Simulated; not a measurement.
Input (B3LYP-D3(BJ)/def2-TZVP):

Input:
```yaml
crystal:
  periodic: [false, false, false]
  atoms:
    - {symbol: N, position_ang: [-0.01375643, -0.00392410, 1.57176980]}
    - {symbol: C, position_ang: [0.00242086, 0.01291698, -1.20064330]}
    - {symbol: C, position_ang: [-0.01506537, 1.13348412, 0.89858361]}
    - {symbol: C, position_ang: [-0.00455598, -1.13302918, 0.88490390]}
    - {symbol: C, position_ang: [0.00379093, -1.18345034, -0.50116680]}
    - {symbol: C, position_ang: [-0.00717498, 1.20065833, -0.48677022]}
    - {symbol: H, position_ang: [0.00878712, 0.01942885, -2.28146731]}
    - {symbol: H, position_ang: [-0.02266667, 2.03216301, 1.50198439]}
    - {symbol: H, position_ang: [-0.00406593, -2.03901147, 1.47738491]}
    - {symbol: H, position_ang: [0.01133628, -2.13117525, -1.01738347]}
    - {symbol: H, position_ang: [-0.00840184, 2.15467231, -0.99131558]}
basis:
  gaussian:
    orbitals: def2-TZVP
hamiltonian:
  xc: b3lyp
  dispersion: d3bj
relax: {f_tol: 0.002, max_steps: 150}
```

Output:

```
Functional definition: B3LYP
integrals: 0.13 GiB planned
1275 factors; their error is unknown
mean field: 1.27 GiB planned
mean field evaluation 1: about -6749.2839 eV, gradient 6.3e1 eV
mean field evaluation 2: about -6744.3327 eV, gradient 7.8e1 eV
mean field evaluation 4: about -6758.6311 eV, gradient 7.2e0 eV
mean field evaluation 8: about -6758.7250 eV, gradient 6.7e-1 eV
mean field evaluation 16: about -6758.7256 eV, gradient 2.5e-5 eV
mean field -6758.72561731 eV, -248.3785852075 hartree, gradient 2.6e-5 eV, S^2 0.000000; 0 other end points of the search recorded, 0 dependent functions left out
the calculation of the forces begins
reference -6758.72586841 eV, -248.3785944350 hartree; 21, 21 occupied and 195, 195 virtual orbitals, 1275 factors
relax step   1: F+E_penalty+E_count = -6759.19371218 eV  Δ(F+E_penalty+E_count) = +0.000e0 eV  max|allowed force component| = 5.738e-1 eV/Å  Δτ_max = 0.0000 Å  (29 SCF iters, accepted)
these checks for a lower state are left out or cut short: starts, cluster_reference, orbital_swaps, neighbouring_geometries, increment
integrals: 0.13 GiB planned
1275 factors; their error is unknown
mean field: 1.27 GiB planned
mean field -6758.73502217 eV, -248.3789308296 hartree, gradient 1.4e-5 eV, S^2 0.000000; 0 other end points of the search recorded, 0 dependent functions left out
the calculation of the forces begins
reference -6758.73527362 eV, -248.3789400701 hartree; 21, 21 occupied and 195, 195 virtual orbitals, 1275 factors
relax step   2: F+E_penalty+E_count = -6759.20266121 eV  Δ(F+E_penalty+E_count) = -8.949e-3 eV  max|allowed force component| = 2.331e-1 eV/Å  Δτ_max = 0.0137 Å  (33 SCF iters, accepted)
these checks for a lower state are left out or cut short: starts, cluster_reference, orbital_swaps, neighbouring_geometries, increment
integrals: 0.13 GiB planned
1275 factors; their error is unknown
mean field: 1.27 GiB planned
mean field -6758.73645584 eV, -248.3789835161 hartree, gradient 1.4e-5 eV, S^2 0.000000; 0 other end points of the search recorded, 0 dependent functions left out
the calculation of the forces begins
reference -6758.73670737 eV, -248.3789927596 hartree; 21, 21 occupied and 195, 195 virtual orbitals, 1275 factors
relax step   3: F+E_penalty+E_count = -6759.20390344 eV  Δ(F+E_penalty+E_count) = -1.242e-3 eV  max|allowed force component| = 3.321e-2 eV/Å  Δτ_max = 0.0069 Å  (33 SCF iters, accepted)
these checks for a lower state are left out or cut short: starts, cluster_reference, orbital_swaps, neighbouring_geometries, increment
integrals: 0.13 GiB planned
1275 factors; their error is unknown
mean field: 1.27 GiB planned
mean field evaluation 32: about -6758.7529 eV, gradient 6.9e-1 eV
mean field -6758.73648130 eV, -248.3789844515 hartree, gradient 1.4e-5 eV, S^2 0.000000; 0 other end points of the search recorded, 0 dependent functions left out
the calculation of the forces begins
reference -6758.73673279 eV, -248.3789936936 hartree; 21, 21 occupied and 195, 195 virtual orbitals, 1275 factors
relax step   4: F+E_penalty+E_count = -6759.20395754 eV  Δ(F+E_penalty+E_count) = -5.410e-5 eV  max|allowed force component| = 1.775e-2 eV/Å  Δτ_max = 0.0030 Å  (33 SCF iters, accepted)
these checks for a lower state are left out or cut short: starts, cluster_reference, orbital_swaps, neighbouring_geometries, increment
integrals: 0.13 GiB planned
1275 factors; their error is unknown
mean field: 1.27 GiB planned
mean field -6758.73651571 eV, -248.3789857162 hartree, gradient 1.4e-5 eV, S^2 0.000000; 0 other end points of the search recorded, 0 dependent functions left out
the calculation of the forces begins
reference -6758.73676720 eV, -248.3789949584 hartree; 21, 21 occupied and 195, 195 virtual orbitals, 1275 factors
relax step   5: F+E_penalty+E_count = -6759.20397528 eV  Δ(F+E_penalty+E_count) = -1.774e-5 eV  max|allowed force component| = 1.028e-3 eV/Å  Δτ_max = 0.0009 Å  (34 SCF iters, accepted)
integrals: 0.13 GiB planned
1275 factors; their error is unknown
mean field: 1.27 GiB planned
mean field evaluation 64: about -6758.7365 eV, gradient 1.1e-2 eV
mean field -6758.73651571 eV, -248.3789857162 hartree, gradient 1.4e-5 eV, S^2 0.000000; 1 other end points of the search recorded, 0 dependent functions left out
the calculation of the forces begins
reference -6758.73676720 eV, -248.3789949584 hartree; 21, 21 occupied and 195, 195 virtual orbitals, 1275 factors
Total energy: -6759.20422677 eV, -248.3961737808 hartree
Atom 0 at    -0.013902    -0.004022     1.587276 Å, force    -0.000042     0.000031    -0.000341 eV/Å
Atom 1 at     0.002511     0.012933    -1.202805 Å, force    -0.000009    -0.000050     0.000767 eV/Å
Atom 2 at    -0.015070     1.139429     0.902214 Å, force     0.000043    -0.000288     0.000488 eV/Å
Atom 3 at    -0.004599    -1.139063     0.888430 Å, force     0.000090     0.000236     0.000532 eV/Å
Atom 4 at     0.003827    -1.184612    -0.501002 Å, force    -0.000081    -0.000144     0.000122 eV/Å
Atom 5 at    -0.007146     1.201858    -0.486564 Å, force     0.000033     0.000220     0.000152 eV/Å
Atom 6 at     0.008876     0.019511    -2.285272 Å, force     0.000020     0.000005    -0.001028 eV/Å
Atom 7 at    -0.022699     2.050490     1.491329 Å, force    -0.000014    -0.000240    -0.000130 eV/Å
Atom 8 at    -0.003819    -2.057215     1.466482 Å, force    -0.000029     0.000241    -0.000162 eV/Å
Atom 9 at     0.011201    -2.136536    -1.015101 Å, force     0.000020    -0.000257    -0.000198 eV/Å
Atom 10 at    -0.008533     2.159962    -0.989106 Å, force    -0.000032     0.000245    -0.000204 eV/Å
Dipole moment:     0.002735     0.002823    -0.464531 e Å
```
